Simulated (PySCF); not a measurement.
An unknown is described by computed data only.

Formula: C3H3NO.

| Item | Value |
| --- | --- |
| Dipole | 3.08 D [CAM-B3LYP/def2-SVPD] |
| UV, strongest line | among the 10 lowest singlet transitions: S7 at 8.69 eV (143 nm, f = 0.325) [TDDFT CAM-B3LYP/def2-SVPD] |
| 13C NMR | chemical shifts (computed TMS as zero) by class: 152.5 (1 C), 143.1 (1 C), 100.8 (1 C) ppm [GIAO KT3/pcSseg-2] |
| XPS | C1s 291.2, C1s 291.9, C1s 292.6, N1s 406.3, O1s 540.7 eV [ΔSCF SCAN, pcX-2 on the ionised atom, pcseg-1 elsewhere, spin-free X2C] |
| UV, first state | lowest singlet excitation: 6.58 eV (188 nm, f = 0.005) [TDDFT CAM-B3LYP/def2-SVPD] |
| Valence photoelectron | vertical ionisation energy: 10.29 eV [ΔSCF CAM-B3LYP/def2-SVPD] |
| Triplet | lowest triplet excitation (Tamm–Dancoff): 4.34 eV [TDA CAM-B3LYP/def2-SVPD] |
| Rotational structure | rotational constants A, B, C: 9.923, 9.736, 4.914 GHz [PBE0-D3(BJ)/def2-SVP] |
| 1H NMR | chemical shifts (computed TMS as zero) by class: 8.45 (1 H), 8.07 (1 H), 6.34 (1 H) ppm [GIAO KT3/pcSseg-2] |
| NMR, other nuclei | isotropic shieldings of nuclei other than C and H, by class: -136 (1 N), -71 (1 O) ppm [GIAO KT3/pcSseg-2] |

The electronic properties come from PySCF, for the isolated species, density fitting. Levels stand in brackets. Isolated species at its PBE0-D3(BJ)/def2-SVP geometry, gas phase. NMR classes are plain means over equivalent atoms (diastereotopic ones count apart unless rotation or inversion swaps them), as if these changed places fast.

Problem. Propose a structure and show how it fits.

Solution. Numbering: `[cH:1]1[cH:2][n:3][o:4][cH:5]1`. Its formula, C3H3NO, gives 3 degrees of unsaturation: 1 ring and 2 π bonds in the structure found (Kekulé form). 3 carbons fall into 3 classes; from least to most shielded: aromatic CH next to a ring oxygen [C5] (152.5 ppm), aromatic CH next to a ring nitrogen [C2] (143.1 ppm), aromatic CH carbon [C1] (100.8 ppm). Hydrogen classes from least to most shielded: 1 H on an aromatic CH next to a ring oxygen, C5 (8.45 ppm), 1 H on an aromatic CH next to a ring nitrogen, C2 (8.07 ppm), 1 H on an aromatic CH carbon, C1 (6.34 ppm). The other shieldings belong to: -136 ppm, pyridine-type nitrogen [N3]; -71 ppm, ring oxygen [O4]. The core levels belong to: C1s 291.2 eV, aromatic CH carbon [C1]; C1s 291.9 eV, aromatic CH next to a ring nitrogen [C2]; C1s 292.6 eV, aromatic CH next to a ring oxygen [C5]; N1s 406.3 eV, pyridine-type nitrogen [N3]; O1s 540.7 eV, ring oxygen [O4]. The first electron is taken from the HOMO, whose largest Löwdin shares are 0.28 on the aromatic CH next to a ring oxygen, 0.26 on the aromatic CH carbon, 0.25 on the pyridine-type nitrogen and 0.08 on the ring oxygen. The optimised geometry has point group Cs and is an asymmetric top. Structure: isoxazole, `c1cnoc1`. Computed isomers that give other values at the same levels: `C#CC(N)=O` (rotational constant A: 11.459 GHz; this holds for the one conformer computed); `O=CC1=NC1` (rotational constant A: 18.631 GHz; this holds for the one conformer computed); `CC(=O)C#N` (core binding energies: C1s 292.2, C1s 293.0, C1s 295.4, N1s 406.2, O1s 539.0 eV). The assignments are read from this structure; whether some other isomer fits the data as well wasn't checked.

Run times: 7 timed runs behind this (inputs of 8 atoms) took 11 to 41 s of wall time each (median 20 s), on one thread of various Arm Neoverse processors (where recorded). For example: PBE0-D3(BJ)/def2-SVP geometry optimisation (3 runs), 11 to 20 s each; KT3/pcSseg-2 NMR shielding, 20 s; TDDFT CAM-B3LYP/def2-SVPD, 35 s. Each time covers all that its run computed. Some hosts were shared with other jobs.
